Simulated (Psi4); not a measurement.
# SOF2 (thionyl fluoride): OMP2/aug-cc-pVDZ (density fitting for correlation)

Aim: the vertical singlet–triplet gap of SOF2 (thionyl fluoride) at OMP2/aug-cc-pVDZ (density fitting for correlation), from 2 runs. Input form: an ASE script.

Program for the calculation: Psi4 1.11.

1 further run of the same task is left out (set aside as unsound or not needed).

### Step 1. Starting point

SOF2 has 4 atoms, charge 0, and is taken as a singlet. As SMILES, `O=S(F)F`. Geometry: relaxed at PBE0-D4/def2-TZVP.

Bond lengths: O1–S2 1.419 Å, S2–F3 1.588 Å, S2–F4 1.588 Å. Angles: O1–S2–F3 106.5°, O1–S2–F4 106.4°, F3–S2–F4 93.0°.

### Step 2. A single-point energy at OMP2/aug-cc-pVDZ (density fitting for correlation)

The input, f2os.xyz:

```xyz
4
F2OS
O      0.932400     0.066600    -1.017800
S     -0.151300    -0.426200    -0.245700
F     -1.124400     0.804200     0.000400
F      0.343300    -0.444600     1.263100
```

The input, f2os_ase.py:

```python
import numpy as np
from ase.calculators.psi4 import Psi4
from ase.io import read

atoms = read('f2os.xyz')
calc = Psi4(atoms=atoms, method='omp2', basis='aug-cc-pVDZ', memory='1600MB', num_threads=1, charge=0, multiplicity=1, label='psi4-calc', reference='rhf')
calc.psi4.set_options({'puream': True, 'e_convergence': 1e-09, 'd_convergence': 1e-08, 'scf_type': 'pk', 'num_frozen_docc': 8})
atoms.calc = calc

print(f'energy: {atoms.get_potential_energy():.6f} eV')
```

Launch:

```console
python f2os_ase.py
```

psi4-calc.dat, cut to the lines that bear on the results:

```text
[...]
  Running in c1 symmetry.
[...]
  Nuclear repulsion =  193.929517133174812
[...]
  Multiplicity = 1
[...]
  Nalpha       = 21
  Nbeta        = 21
[...]
    Number of basis functions: 96
[...]
   @RHF iter   1:  -671.08755620154307   -4.46918e-02   6.38045e-03 ADIIS/DIIS
[...]
   @RHF iter  12:  -671.23816867527103   -5.57066e-12   5.01606e-09 DIIS
[...]
    Orbital Energies [Eh]
    ---------------------
    Doubly Occupied:
       1A    -92.267287     2A    -26.379018     3A    -26.378997
       4A    -20.620492     5A     -9.238306     6A     -6.920282
       7A     -6.919692     8A     -6.915799     9A     -1.721147
      10A     -1.661236    11A     -1.466338    12A     -0.990901
      13A     -0.823699    14A     -0.797846    15A     -0.773741
      16A     -0.721965    17A     -0.709149    18A     -0.686567
      19A     -0.609305    20A     -0.560675    21A     -0.498150
[...]
  @RHF Final Energy:  -671.23816867527103
   => Energetics <=
    Nuclear Repulsion Energy =            193.9295171331748122
    One-Electron Energy =               -1315.0141874026069218
    Two-Electron Energy =                 449.8465015941611114
    Total Energy =                       -671.2381686752710266
[...]
 Multipole Moments:
 ------------------------------------------------------------------------------------
     Multipole            Electronic (a.u.)      Nuclear  (a.u.)        Total (a.u.)
 ------------------------------------------------------------------------------------
 L = 1.  Multiply by 2.5417464519 to convert [e a0] to [Debye]
 Dipole X            :         -1.1815133            0.6345250           -0.5469883
 Dipole Y            :         -0.1497327           -0.4738255           -0.6235582
 Dipole Z            :          1.2249957           -1.2061231            0.0188726
 Magnitude           :                                                    0.8296850
[...]
	Warning: cc_lambda option is changed to TRUE
	For this residual convergence, default PCG convergence is:     1.00e-07
[...]
	DF-MP2 Total Energy (a.u.)         :  -672.00252517105639
[...]
	DF-MP2 Total Energy (a.u.)         :  -672.02182205290251
[...]
	DF-OMP2 Total Energy (a.u.)        :  -672.02182205291263
[...]
```

The script printed:

```text
energy: -18286.645217 eV
```

Run time: 34 s. Hardware: 1 thread of Intel Xeon Platinum 8259CL at 2.50GHz (Skylake/Cascade Lake), shared host; peak memory 0.47 GiB.

### Step 3. The triplet at the same level

f2os.xyz is that of step 2.

The input, run.py:

```python
import numpy as np
from ase.calculators.psi4 import Psi4
from ase.io import read

a = read('f2os.xyz')
calc = Psi4(atoms=a, method='omp2', basis='aug-cc-pVDZ', memory='1600MB', num_threads=1, charge=0, multiplicity=3, label='psi4-calc', reference='uhf')
calc.psi4.set_options({'puream': True, 'e_convergence': 1e-09, 'd_convergence': 1e-08, 'scf_type': 'pk', 'num_frozen_docc': 8, 'maxiter': 100})
a.calc = calc

print(f'energy: {a.get_potential_energy():.6f} eV')
```

Launch:

```console
python run.py
```

psi4-calc.dat, cut to the lines that bear on the results:

```text
[...]
  Running in c1 symmetry.
[...]
  Nuclear repulsion =  193.929517133174812
[...]
  Multiplicity = 3
[...]
  Nalpha       = 22
  Nbeta        = 20
[...]
    Number of basis functions: 96
[...]
   @UHF iter   1:  -670.86362856883557    1.79236e-01   6.31762e-03 ADIIS/DIIS
[...]
   @UHF iter  20:  -671.04698456941810   -4.43379e-12   7.23840e-09 DIIS
[...]
   @S^2 Observed:                2.057013455E+00
[...]
  @UHF Final Energy:  -671.04698456941810
   => Energetics <=
    Nuclear Repulsion Energy =            193.9295171331748122
    One-Electron Energy =               -1314.9991728492473158
    Two-Electron Energy =                 450.0226711466544884
    Total Energy =                       -671.0469845694179867
  UHF NO Occupations:
  HONO-2 :   20  A 1.9774421
  HONO-1 :   21  A 1.0000000
[...]
 Multipole Moments:
 ------------------------------------------------------------------------------------
     Multipole            Electronic (a.u.)      Nuclear  (a.u.)        Total (a.u.)
 ------------------------------------------------------------------------------------
 L = 1.  Multiply by 2.5417464519 to convert [e a0] to [Debye]
 Dipole X            :         -0.6970678            0.6345250           -0.0625428
 Dipole Y            :          0.2633413           -0.4738255           -0.2104842
 Dipole Z            :          1.0705997           -1.2061231           -0.1355234
 Magnitude           :                                                    0.2580345
[...]
	Warning: cc_lambda option is changed to TRUE
	For this residual convergence, default PCG convergence is:     1.00e-07
[...]
	DF-SCS-MP2 Total Energy (a.u.)     :  -671.73794246514433
	DF-SOS-MP2 Total Energy (a.u.)     :  -671.72200156097790
[...]
	DF-SCS-OMP2 Total Energy (a.u.)    :  -671.76530122708778
	DF-SOS-OMP2 Total Energy (a.u.)    :  -671.68894401337161
	DF-SCS(N)-OMP2 Total Energy (a.u.) :  -671.41470635202006
[...]
	DF-OMP2 Total Energy (a.u.)        :  -671.80511503318542
[...]
```

Standard output:

```text
energy: -18280.748318 eV
```

Run time: 80 s. Hardware: 1 thread of Intel Xeon Platinum 8259CL at 2.50GHz (Skylake/Cascade Lake), shared host; peak memory 0.47 GiB.

### Step 4. What came out

At OMP2/aug-cc-pVDZ (density fitting for correlation), 8 core orbitals frozen:

| quantity | value |
| --- | --- |
| singlet: total energy | -672.02182 Eh |
| singlet: HOMO energy (Hartree–Fock orbitals) | -13.56 eV |
| singlet: LUMO energy (Hartree–Fock orbitals) | 1.82 eV |
| singlet: HOMO–LUMO gap (Hartree–Fock orbitals) | 15.37 eV |
| singlet: correlation energy (8 core orbitals frozen) | -783.7 mEh |
| triplet: total energy | -671.80512 Eh |
| triplet: HOMO energy (Hartree–Fock orbitals) (highest over α and β) | -7.50 eV |
| triplet: LUMO energy (Hartree–Fock orbitals) (lowest over α and β) | -1.82 eV |
| triplet: correlation energy (8 core orbitals frozen) | -758.1 mEh |
| triplet: ⟨S²⟩ of the reference determinant | 2.057 |
| vertical energy of the triplet above the singlet | 5.897 eV |

**Reading.** At this shape the triplet lies 5.90 eV (136 kcal/mol) above the singlet.
